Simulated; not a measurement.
Bulk modulus B0 (GPa) of 25 transition metals, computed with PBE (PAW) and with r²SCAN (plane waves, PAW). The set holds measured phases with no doubt noted on the run or the magnetic state but for the caveats below. 1 more of the class has both values but isn't in it, for one of these reasons: built or high-temperature cells, doubts on the run or the magnetic state, unlike cells, values of zero, layered or molecular crystals. Solids without a value at one level (not run, failed, or a magnetic order lost), or held back for tests, aren't counted.

All rows, in order of the shift (worked out from unrounded values):

```json
[
 {"solid": "bcc Fe", "PBE": "197", "r²SCAN": "170", "shift (%)": "-13.5"},
 {"solid": "double-hcp La", "PBE": "25.0", "r²SCAN": "22.9", "shift (%)": "-8.2"},
 {"solid": "hcp Y", "PBE": "40.8", "r²SCAN": "40.6", "shift (%)": "-0.5"},
 {"solid": "hcp Sc", "PBE": "54.2", "r²SCAN": "54.9", "shift (%)": "+1.5"},
 {"solid": "hcp Zr", "PBE": "93.3", "r²SCAN": "95.2", "shift (%)": "+2.0"},
 {"solid": "bcc Nb", "PBE": "169", "r²SCAN": "173", "shift (%)": "+2.6"},
 {"solid": "hcp Hf", "PBE": "107", "r²SCAN": "110", "shift (%)": "+3.0"},
 {"solid": "bcc Ta", "PBE": "194", "r²SCAN": "201", "shift (%)": "+3.4"},
 {"solid": "hcp Co", "PBE": "215", "r²SCAN": "224", "shift (%)": "+4.1"},
 {"solid": "bcc Mo", "PBE": "259", "r²SCAN": "271", "shift (%)": "+4.7"},
 {"solid": "hcp Ti", "PBE": "112", "r²SCAN": "117", "shift (%)": "+4.8"},
 {"solid": "bcc W", "PBE": "303", "r²SCAN": "320", "shift (%)": "+5.7"},
 {"solid": "bcc V", "PBE": "182", "r²SCAN": "194", "shift (%)": "+6.1"},
 {"solid": "hcp Re", "PBE": "364", "r²SCAN": "388", "shift (%)": "+6.6"},
 {"solid": "hcp Tc", "PBE": "300", "r²SCAN": "320", "shift (%)": "+6.9"},
 {"solid": "hcp Os", "PBE": "397", "r²SCAN": "427", "shift (%)": "+7.6"},
 {"solid": "hcp Ru", "PBE": "311", "r²SCAN": "337", "shift (%)": "+8.4"},
 {"solid": "fcc Ir", "PBE": "347", "r²SCAN": "377", "shift (%)": "+8.5"},
 {"solid": "fcc Pt", "PBE": "248", "r²SCAN": "271", "shift (%)": "+9.5"},
 {"solid": "fcc Rh", "PBE": "257", "r²SCAN": "282", "shift (%)": "+9.7"},
 {"solid": "fcc Pd", "PBE": "168", "r²SCAN": "185", "shift (%)": "+10.1"},
 {"solid": "fcc Au", "PBE": "139", "r²SCAN": "154", "shift (%)": "+10.3"},
 {"solid": "fcc Ni", "PBE": "197", "r²SCAN": "218", "shift (%)": "+10.4"},
 {"solid": "fcc Ag", "PBE": "91.5", "r²SCAN": "104", "shift (%)": "+13.3"},
 {"solid": "fcc Cu", "PBE": "141", "r²SCAN": "162", "shift (%)": "+15.4"}
]
```

The shift from PBE to r²SCAN has a median of +6.1 %, and eight in ten lie between +0.3 % and +10.4 %; r²SCAN is the larger in 22 of 25. Each level is at its own cell, so the shift holds the change of volume too.

The program's runs of these crystals have no spin polarisation, but for bcc Fe, hcp Co, fcc Ni. A magnetic state wasn't tried for fcc Pd, hcp Sc, bcc V, fcc Pt, hcp Ti, hcp Y, fcc Rh with meta-GGA or hybrid levels, which favour moments.

Density-functional runs with spin start from parallel moments for bcc Fe, parallel moments for hcp Co, parallel moments for fcc Ni.

Spin–orbit coupling is left out, also for the solids with elements from indium on (bcc Ta, fcc Pt, hcp Os, double-hcp La, bcc W, fcc Ir, hcp Re, hcp Hf, fcc Au); its size isn't shown.

Each level is taken at its own relaxed cell. The program's density-functional and Hartree–Fock values are scalar-relativistic unless marked +SOC, with PAW data made under PBE.
